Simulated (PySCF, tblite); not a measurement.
**A complex of carbon monoxide and 2 × hydrogen fluoride**

A gas-phase complex of carbon monoxide and 2 × hydrogen fluoride; neutral, singlet. The structure comes from a short search (6 tight-binding starts) and was relaxed by PBE0-D3(BJ)/def2-SVPD; another way of binding may lie lower. Frequencies by PBE0-D3(BJ)/def2-SVPD show no clear imaginary mode.

```csv
part,name,SMILES,atoms,charge,multiplicity
1,carbon monoxide,[C-]#[O+],1–2,0,1
2,hydrogen fluoride,F,3–4,0,1
3,hydrogen fluoride,F,5–6,0,1
```

```tsv
atom	part	x (Å)	y (Å)	z (Å)
C1	1	0.537	-0.495	0.129
O2	1	0.629	0.573	-0.207
F3	2	-2.435	-3.360	1.261
H4	2	-1.506	-3.404	1.198
F5	3	0.185	-3.165	0.985
H6	3	0.339	-2.282	0.698
```

| contact | kind (by geometry) | distance (Å) | angle (°) |
| --- | --- | --- | --- |
| H4···F5 | hydrogen bond | 1.721 | 169 |

Interaction energies are complex less parts, with the parts frozen as they stand in it; counterpoise-corrected, in kcal/mol (PySCF).

(1) How strongly do the parts interact, level by level?

(2) What holds them together? Decompose the wB97M-D3(BJ)/def2-TZVPD energy: frozen parts, their antisymmetrised product, then relaxation.

(3) Are the pair energies additive?

The parts were also relaxed and run alone, at the levels used for the complex: vibrations by PBE0-D3(BJ)/def2-SVPD; shieldings by PBE0/pcSseg-2.

Values alone: F3–H4 bond (Å): 0.920; stretch carried by H4 (cm⁻¹, harmonic): 4151; its infrared intensity (km/mol): 127; shielding of H4 (ppm): 29.19; shielding of F5 (ppm): 410.9; shielding of F3 (ppm): 410.9.

(4) How do these values change when the complex forms?

(5) What are the binding energy from relaxed parts (wB97M-D3(BJ)/def2-TZVPD), and ΔH and ΔG of association at 298.15 K and 1 atm?

Results:

(1) 
| level | interaction | superposition error removed |
| --- | --- | --- |
| wB97M-D3(BJ)/def2-TZVPD | -9.67 | -0.13 |
| PBE0-D3(BJ)/def2-TZVPD | -11.28 | -0.14 |
| RI-MP2/aug-cc-pVTZ | -9.77 | -1.28 |

(2) electrostatic -16.3, Pauli repulsion +19.3, orbital relaxation -11.6, dispersion correction -1.1 kcal/mol, which sum to the value before the counterpoise correction; the Pauli term holds the exchange-correlation of the frozen density too. Of the attraction, 56 % is electrostatic, 40 % is orbital relaxation, 4 % is dispersion correction.

(3) The pairs sum to -8.31 kcal/mol (1–2 -0.6, 1–3 -3.2, 2–3 -4.4); the rest of -1.36 is a many-body strengthening.

(4) 
```json
{"property": "F3–H4 bond (Å)", "alone": "0.920", "in the complex": "0.932", "change": "+0.012"}
{"property": "stretch carried by H4 (cm⁻¹, harmonic)", "alone": "4151", "in the complex": "3892", "change": "-258"}
{"property": "its infrared intensity (km/mol)", "alone": "127", "in the complex": "543", "change": ""}
{"property": "shielding of H4 (ppm)", "alone": "29.19", "in the complex": "25.93", "change": "-3.26"}
{"property": "shielding of F5 (ppm)", "alone": "410.9", "in the complex": "372.0", "change": "-38.8"}
{"property": "shielding of F3 (ppm)", "alone": "410.9", "in the complex": "409.7", "change": "-1.1"}
```

(5) -9.45 kcal/mol, -5.67 with zero-point energy; ΔH -7.1 and ΔG +7.5 kcal/mol, from harmonic vibrations by PBE0-D3(BJ)/def2-SVPD with low modes damped.

Cost: on one thread of Arm Neoverse V2, PBE0/pcSseg-2 NMR shielding in PySCF, 8.2 s. The hosts were shared with other jobs, which can slow a run.
